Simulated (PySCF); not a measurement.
# Ways to converge the SCF of Cl2⁺

Do solver options change the result for Cl2⁺, or only the number of cycles?

Computed with PySCF 2.14.0. Level: method and basis as typed in the scripts.

5 further runs of the same task are left out: 5 that didn't finish.

**1. Starting geometry**

Cl2⁺: 2 atoms, charge 1, spin multiplicity 2.

Bond lengths: Cl1–Cl2 2.142 Å.

**2. The base run**

The input, input.py:

```python
from pyscf import gto, scf, mcscf

mol = gto.M(
    atom='Cl 0 0 0; Cl 0 0 2.142',
    basis='lanl2dz',
    ecp={'Cl': 'lanl2dz'},
    charge=1,
    spin=1,
    verbose=4,
)
mf = scf.ROHF(mol)
mf = mf.density_fit(auxbasis='def2-universal-jkfit')
mf.kernel()
mc = mcscf.CASCI(mf, 4, 5)
mc.kernel()
mc.analyze()
mf.dip_moment()
print('orbital energies (hartree):', mf.mo_energy[..., max(0, mol.nelec[1]-3):mol.nelec[0]+3].round(4))
```

The run is started by

```console
$ python input.py
```

The log of this run is left out.

Base result: E(SCF) = -28.891123 Eh, 7 cycles, E(CAS) − E(SCF) = -0.00215 Eh.

The bond length is a typed value, not an optimised one. The dipole of an ion depends on the origin.

**3. DIIS space 12**

Edit 1 changes DIIS space: default → 12.

Changes to input.py since step 2:

```diff
@@ -12,2 +12,3 @@
 mf = mf.density_fit(auxbasis='def2-universal-jkfit')
+mf.diis_space = 12
 mf.kernel()
```

The run is started by

```console
$ python input.py
```

The log of the run:

```text
PySCF version 2.14.0

[INPUT] verbose = 4
[INPUT] num. atoms = 2
[INPUT] num. electrons = 13
[INPUT] charge = 1
[INPUT] spin (= nelec alpha-beta = 2S) = 1
[INPUT] symmetry False subgroup None
[INPUT] Mole.unit = angstrom
[INPUT] Symbol           X                Y                Z      unit          X                Y                Z       unit  Magmom
[INPUT]  1 Cl     0.000000000000   0.000000000000   0.000000000000 AA    0.000000000000   0.000000000000   0.000000000000 Bohr   0.0
[INPUT]  2 Cl     0.000000000000   0.000000000000   2.142000000000 AA    0.000000000000   0.000000000000   4.047793358818 Bohr   0.0

nuclear repulsion = 12.1053610341176
number of shells = 8
number of NR pGTOs = 24
number of NR cGTOs = 16
basis = lanl2dz
ecp = {'Cl': 'lanl2dz'}

******** <class 'pyscf.df.df_jk.DFROHF'> ********
method = DFROHF
initial guess = minao
damping factor = 0
level_shift factor = 0
DIIS = <class 'pyscf.scf.diis.CDIIS'>
diis_start_cycle = 1
diis_space = 12
diis_damp = 0
SCF conv_tol = 1e-09
SCF conv_tol_grad = None
SCF max_cycles = 50
direct_scf = False
num. doubly occ = 6  num. singly occ = 1
Set gradient conv threshold to 3.16228e-05
******** <class 'pyscf.df.df.DF'> ********
auxbasis = def2-universal-jkfit
init E= -25.2854306552669
  HOMO = -0.00388520160053752  LUMO = 0.156759468675347  gap/eV = 4.37136
cycle= 1 E= -28.7651135899197  delta_E= -3.48  |g|= 0.596  |ddm|= 3.27
  HOMO = -0.727296815596028  LUMO = -0.451911313068955  gap/eV = 7.49362
cycle= 2 E= -28.8899711956233  delta_E= -0.125  |g|= 0.0688  |ddm|= 0.591
  HOMO = -0.638083300778083  LUMO = -0.353995621484547  gap/eV = 7.73042
cycle= 3 E= -28.8910877856875  delta_E= -0.00112  |g|= 0.00912  |ddm|= 0.0454
  HOMO = -0.637058255304255  LUMO = -0.35222771586593  gap/eV = 7.75063
cycle= 4 E= -28.8911222136591  delta_E= -3.44e-05  |g|= 0.00107  |ddm|= 0.00903
  HOMO = -0.637051053250536  LUMO = -0.352277583903273  gap/eV = 7.74908
cycle= 5 E= -28.8911227186073  delta_E= -5.05e-07  |g|= 5.82e-05  |ddm|= 0.00124
  HOMO = -0.637057031738049  LUMO = -0.352279990114292  gap/eV = 7.74918
cycle= 6 E= -28.8911227202759  delta_E= -1.67e-09  |g|= 2.77e-06  |ddm|= 6.76e-05
  HOMO = -0.637055352077029  LUMO = -0.352280866181119  gap/eV = 7.74911
cycle= 7 E= -28.8911227202785  delta_E= -2.66e-12  |g|= 2.56e-07  |ddm|= 2.67e-06
  HOMO = -0.637055447711236  LUMO = -0.352280801422577  gap/eV = 7.74911
Extra cycle  E= -28.8911227202786  delta_E= -5.68e-14  |g|= 4.93e-08  |ddm|= 2.23e-07
converged SCF energy = -28.8911227202786

******** <class 'pyscf.mcscf.df.DFCASCI'> ********
CAS (3e+2e, 4o), ncore = 4, nvir = 8
natorb = False
canonicalization = True
sorting_mo_energy = False
******** <class 'pyscf.fci.direct_spin1.FCISolver'> ********
max. cycles = 200
conv_tol = 1e-08
davidson only = False
linear dependence = 1e-12
level shift = 0.001
max iter space = 12
nroots = 1
pspace_size = 400
spin = None
DFCASCI/DFCASSCF: density fitting for JK matrix and 2e integral transformation
Density matrix diagonal elements [1.99594634 1.98958122 1.         0.01447243]
CASCI converged
CASCI E = -28.8932678433525  E(CI) = -7.60729316771080  S^2 = 0.7500000
Natural occ [1.99594634 1.98958122 1.         0.01447243]
Natural orbital (expansion on meta-Lowdin AOs) in CAS space
               #1        #2        #3        #4
0 Cl 3s         -0.00000   0.00000  -0.00000   0.09171
0 Cl 4s         -0.00000   0.00000   0.00000  -0.02000
0 Cl 3px         0.63743  -0.01307   0.66138   0.00000
0 Cl 3py        -0.01264  -0.65961  -0.01311   0.00000
0 Cl 3pz         0.00000  -0.00000  -0.00000   0.64207
0 Cl 4px         0.30576  -0.00504   0.24976   0.00000
0 Cl 4py        -0.00606  -0.25440  -0.00495  -0.00000
0 Cl 4pz         0.00000   0.00000  -0.00000   0.28095
1 Cl 3s         -0.00000   0.00000   0.00000  -0.09171
1 Cl 4s         -0.00000   0.00000  -0.00000   0.02000
1 Cl 3px         0.63743   0.01307  -0.66138  -0.00000
1 Cl 3py        -0.01264   0.65961   0.01311  -0.00000
1 Cl 3pz        -0.00000   0.00000  -0.00000   0.64207
1 Cl 4px         0.30576   0.00504  -0.24976  -0.00000
1 Cl 4py        -0.00606   0.25440   0.00495   0.00000
1 Cl 4pz        -0.00000   0.00000  -0.00000   0.28095
<mo_coeff-mcscf|mo_coeff-hf>  1      1        1.00000000
<mo_coeff-mcscf|mo_coeff-hf>  2      2        1.00000000
<mo_coeff-mcscf|mo_coeff-hf>  3      3        1.00000000
<mo_coeff-mcscf|mo_coeff-hf>  4      4        1.00000000
<mo_coeff-mcscf|mo_coeff-hf>  5      5        1.00000000
<mo_coeff-mcscf|mo_coeff-hf>  6      6        1.00000000
<mo_coeff-mcscf|mo_coeff-hf>  7      7        1.00000000
<mo_coeff-mcscf|mo_coeff-hf>  8      8        1.00000000
<mo_coeff-mcscf|mo_coeff-hf>  9      9        1.00000000
<mo_coeff-mcscf|mo_coeff-hf>  10     10       1.00000000
<mo_coeff-mcscf|mo_coeff-hf>  11     11       1.00000000
<mo_coeff-mcscf|mo_coeff-hf>  12     12       1.00000000
<mo_coeff-mcscf|mo_coeff-hf>  13     13       1.00000000
<mo_coeff-mcscf|mo_coeff-hf>  14     14       1.00000000
<mo_coeff-mcscf|mo_coeff-hf>  15     15       1.00000000
<mo_coeff-mcscf|mo_coeff-hf>  16     16       1.00000000
** Largest CI components **
  [alpha occ-orbitals] [beta occ-orbitals]            CI coefficient
  [0 1 2]              [0 1]                           0.996375323123
 ** Mulliken pop on meta-lowdin orthogonal AOs  **
 ** Mulliken pop  **
pop of  0 Cl 3s           1.89840
pop of  0 Cl 4s           0.08686
pop of  0 Cl 3px          1.24908
pop of  0 Cl 3py          1.69386
pop of  0 Cl 3pz          0.87911
pop of  0 Cl 4px          0.24909
pop of  0 Cl 4py          0.30073
pop of  0 Cl 4pz          0.14287
pop of  1 Cl 3s           1.89840
pop of  1 Cl 4s           0.08686
pop of  1 Cl 3px          1.24908
pop of  1 Cl 3py          1.69386
pop of  1 Cl 3pz          0.87911
pop of  1 Cl 4px          0.24909
pop of  1 Cl 4py          0.30073
pop of  1 Cl 4pz          0.14287
 ** Mulliken atomic charges  **
charge of    0Cl =      0.50000
charge of    1Cl =      0.50000
Mulliken spin population analysis on meta-Lowdin AOs:
 ** Mulliken pop on meta-lowdin orthogonal AOs  **
 ** Mulliken pop  **
pop of  0 Cl 3s           0.00000
pop of  0 Cl 4s           0.00000
pop of  0 Cl 3px          0.43743
pop of  0 Cl 3py          0.00017
pop of  0 Cl 3pz         -0.00000
pop of  0 Cl 4px          0.06238
pop of  0 Cl 4py          0.00002
pop of  0 Cl 4pz          0.00000
pop of  1 Cl 3s           0.00000
pop of  1 Cl 4s           0.00000
pop of  1 Cl 3px          0.43743
pop of  1 Cl 3py          0.00017
pop of  1 Cl 3pz          0.00000
pop of  1 Cl 4px          0.06238
pop of  1 Cl 4py          0.00002
pop of  1 Cl 4pz         -0.00000
 ** Mulliken atomic charges  **
charge of    0Cl =      6.50000
charge of    1Cl =      6.50000
spop of 0 Cl 3s         0.00000
spop of 0 Cl 4s         0.00000
spop of 0 Cl 3px        0.43743
spop of 0 Cl 3py        0.00017
spop of 0 Cl 3pz       -0.00000
spop of 0 Cl 4px        0.06238
spop of 0 Cl 4py        0.00002
spop of 0 Cl 4pz        0.00000
spop of 1 Cl 3s         0.00000
spop of 1 Cl 4s         0.00000
spop of 1 Cl 3px        0.43743
spop of 1 Cl 3py        0.00017
spop of 1 Cl 3pz        0.00000
spop of 1 Cl 4px        0.06238
spop of 1 Cl 4py        0.00002
spop of 1 Cl 4pz       -0.00000
Mulliken atomic spins:
spin of  0Cl =      0.50000
spin of  1Cl =      0.50000

WARN: System has nonzero charge 1; the dipole moment is origin-dependent.
Location of origin: [0. 0. 0.]

Dipole moment(X, Y, Z, Debye):  0.00000, -0.00000,  5.14423
orbital energies (hartree): [-0.8751 -0.8387 -0.7936 -0.6371 -0.3523  0.5238  0.5272]
```

Run time: 0.9 s. Hardware: 1 thread, shared host.

Outcome: E(SCF) = -28.891123 Eh (no change), 7 cycles, E(CAS) − E(SCF) = -0.00215 Eh.

Natural occupations of the active orbitals: 2.00, 1.99, 1.00, 0.01. All lie within 0.1 of a whole number.

**4. DIIS space 20**

Edit 2 changes DIIS space: default → 20.

Changes to input.py since step 2:

```diff
@@ -12,2 +12,3 @@
 mf = mf.density_fit(auxbasis='def2-universal-jkfit')
+mf.diis_space = 20
 mf.kernel()
```

The run is started by

```console
$ python input.py
```

The log of the run:

```text
[... 27 set-up lines left out, the same as in an earlier log ...]
diis_space = 20
[... 9 set-up lines left out, the same as in an earlier log ...]
init E= -25.2854306552669
  HOMO = -0.00388520160053752  LUMO = 0.156759468675347  gap/eV = 4.37136
cycle= 1 E= -28.7651135899197  delta_E= -3.48  |g|= 0.596  |ddm|= 3.27
  HOMO = -0.727296815596028  LUMO = -0.451911313068955  gap/eV = 7.49362
cycle= 2 E= -28.8899711956233  delta_E= -0.125  |g|= 0.0688  |ddm|= 0.591
  HOMO = -0.638083300778083  LUMO = -0.353995621484547  gap/eV = 7.73042
cycle= 3 E= -28.8910877856875  delta_E= -0.00112  |g|= 0.00912  |ddm|= 0.0454
  HOMO = -0.637058255304255  LUMO = -0.35222771586593  gap/eV = 7.75063
cycle= 4 E= -28.8911222136591  delta_E= -3.44e-05  |g|= 0.00107  |ddm|= 0.00903
  HOMO = -0.637051053250536  LUMO = -0.352277583903273  gap/eV = 7.74908
cycle= 5 E= -28.8911227186073  delta_E= -5.05e-07  |g|= 5.82e-05  |ddm|= 0.00124
  HOMO = -0.637057031738049  LUMO = -0.352279990114292  gap/eV = 7.74918
cycle= 6 E= -28.8911227202759  delta_E= -1.67e-09  |g|= 2.77e-06  |ddm|= 6.76e-05
  HOMO = -0.637055352077029  LUMO = -0.352280866181119  gap/eV = 7.74911
cycle= 7 E= -28.8911227202785  delta_E= -2.66e-12  |g|= 2.56e-07  |ddm|= 2.67e-06
  HOMO = -0.637055447711236  LUMO = -0.352280801422577  gap/eV = 7.74911
Extra cycle  E= -28.8911227202786  delta_E= -5.68e-14  |g|= 4.93e-08  |ddm|= 2.23e-07
converged SCF energy = -28.8911227202786

******** <class 'pyscf.mcscf.df.DFCASCI'> ********
CAS (3e+2e, 4o), ncore = 4, nvir = 8
natorb = False
canonicalization = True
sorting_mo_energy = False
******** <class 'pyscf.fci.direct_spin1.FCISolver'> ********
max. cycles = 200
conv_tol = 1e-08
davidson only = False
linear dependence = 1e-12
level shift = 0.001
max iter space = 12
nroots = 1
pspace_size = 400
spin = None
DFCASCI/DFCASSCF: density fitting for JK matrix and 2e integral transformation
Density matrix diagonal elements [1.99594634 1.98958122 1.         0.01447243]
CASCI converged
CASCI E = -28.8932678433525  E(CI) = -7.60729316771080  S^2 = 0.7500000
Natural occ [1.99594634 1.98958122 1.         0.01447243]
Natural orbital (expansion on meta-Lowdin AOs) in CAS space
               #1        #2        #3        #4
0 Cl 3s         -0.00000   0.00000  -0.00000   0.09171
0 Cl 4s         -0.00000   0.00000   0.00000  -0.02000
0 Cl 3px         0.63743  -0.01307   0.66138   0.00000
0 Cl 3py        -0.01264  -0.65961  -0.01311   0.00000
0 Cl 3pz         0.00000  -0.00000  -0.00000   0.64207
0 Cl 4px         0.30576  -0.00504   0.24976   0.00000
0 Cl 4py        -0.00606  -0.25440  -0.00495  -0.00000
0 Cl 4pz         0.00000   0.00000  -0.00000   0.28095
1 Cl 3s         -0.00000   0.00000   0.00000  -0.09171
1 Cl 4s         -0.00000   0.00000  -0.00000   0.02000
1 Cl 3px         0.63743   0.01307  -0.66138  -0.00000
1 Cl 3py        -0.01264   0.65961   0.01311  -0.00000
1 Cl 3pz        -0.00000   0.00000  -0.00000   0.64207
1 Cl 4px         0.30576   0.00504  -0.24976  -0.00000
1 Cl 4py        -0.00606   0.25440   0.00495   0.00000
1 Cl 4pz        -0.00000   0.00000  -0.00000   0.28095
<mo_coeff-mcscf|mo_coeff-hf>  1      1        1.00000000
<mo_coeff-mcscf|mo_coeff-hf>  2      2        1.00000000
<mo_coeff-mcscf|mo_coeff-hf>  3      3        1.00000000
<mo_coeff-mcscf|mo_coeff-hf>  4      4        1.00000000
<mo_coeff-mcscf|mo_coeff-hf>  5      5        1.00000000
<mo_coeff-mcscf|mo_coeff-hf>  6      6        1.00000000
<mo_coeff-mcscf|mo_coeff-hf>  7      7        1.00000000
<mo_coeff-mcscf|mo_coeff-hf>  8      8        1.00000000
<mo_coeff-mcscf|mo_coeff-hf>  9      9        1.00000000
<mo_coeff-mcscf|mo_coeff-hf>  10     10       1.00000000
<mo_coeff-mcscf|mo_coeff-hf>  11     11       1.00000000
<mo_coeff-mcscf|mo_coeff-hf>  12     12       1.00000000
<mo_coeff-mcscf|mo_coeff-hf>  13     13       1.00000000
<mo_coeff-mcscf|mo_coeff-hf>  14     14       1.00000000
<mo_coeff-mcscf|mo_coeff-hf>  15     15       1.00000000
<mo_coeff-mcscf|mo_coeff-hf>  16     16       1.00000000
** Largest CI components **
  [alpha occ-orbitals] [beta occ-orbitals]            CI coefficient
  [0 1 2]              [0 1]                           0.996375323123
 ** Mulliken pop on meta-lowdin orthogonal AOs  **
 ** Mulliken pop  **
pop of  0 Cl 3s           1.89840
pop of  0 Cl 4s           0.08686
pop of  0 Cl 3px          1.24908
pop of  0 Cl 3py          1.69386
pop of  0 Cl 3pz          0.87911
pop of  0 Cl 4px          0.24909
pop of  0 Cl 4py          0.30073
pop of  0 Cl 4pz          0.14287
pop of  1 Cl 3s           1.89840
pop of  1 Cl 4s           0.08686
pop of  1 Cl 3px          1.24908
pop of  1 Cl 3py          1.69386
pop of  1 Cl 3pz          0.87911
pop of  1 Cl 4px          0.24909
pop of  1 Cl 4py          0.30073
pop of  1 Cl 4pz          0.14287
 ** Mulliken atomic charges  **
charge of    0Cl =      0.50000
charge of    1Cl =      0.50000
Mulliken spin population analysis on meta-Lowdin AOs:
 ** Mulliken pop on meta-lowdin orthogonal AOs  **
 ** Mulliken pop  **
pop of  0 Cl 3s           0.00000
pop of  0 Cl 4s           0.00000
pop of  0 Cl 3px          0.43743
pop of  0 Cl 3py          0.00017
pop of  0 Cl 3pz         -0.00000
pop of  0 Cl 4px          0.06238
pop of  0 Cl 4py          0.00002
pop of  0 Cl 4pz          0.00000
pop of  1 Cl 3s           0.00000
pop of  1 Cl 4s           0.00000
pop of  1 Cl 3px          0.43743
pop of  1 Cl 3py          0.00017
pop of  1 Cl 3pz          0.00000
pop of  1 Cl 4px          0.06238
pop of  1 Cl 4py          0.00002
pop of  1 Cl 4pz         -0.00000
 ** Mulliken atomic charges  **
charge of    0Cl =      6.50000
charge of    1Cl =      6.50000
spop of 0 Cl 3s         0.00000
spop of 0 Cl 4s         0.00000
spop of 0 Cl 3px        0.43743
spop of 0 Cl 3py        0.00017
spop of 0 Cl 3pz       -0.00000
spop of 0 Cl 4px        0.06238
spop of 0 Cl 4py        0.00002
spop of 0 Cl 4pz        0.00000
spop of 1 Cl 3s         0.00000
spop of 1 Cl 4s         0.00000
spop of 1 Cl 3px        0.43743
spop of 1 Cl 3py        0.00017
spop of 1 Cl 3pz        0.00000
spop of 1 Cl 4px        0.06238
spop of 1 Cl 4py        0.00002
spop of 1 Cl 4pz       -0.00000
Mulliken atomic spins:
spin of  0Cl =      0.50000
spin of  1Cl =      0.50000

WARN: System has nonzero charge 1; the dipole moment is origin-dependent.
Location of origin: [0. 0. 0.]

Dipole moment(X, Y, Z, Debye):  0.00000, -0.00000,  5.14423
orbital energies (hartree): [-0.8751 -0.8387 -0.7936 -0.6371 -0.3523  0.5238  0.5272]
```

Wall time 0.9 s (1 thread, shared host).

This run: E(SCF) = -28.891123 Eh (no change), 7 cycles, E(CAS) − E(SCF) = -0.00215 Eh.

Natural occupations of the active orbitals: 2.00, 1.99, 1.00, 0.01. All lie within 0.1 of a whole number.

[end of part 1 of 2]
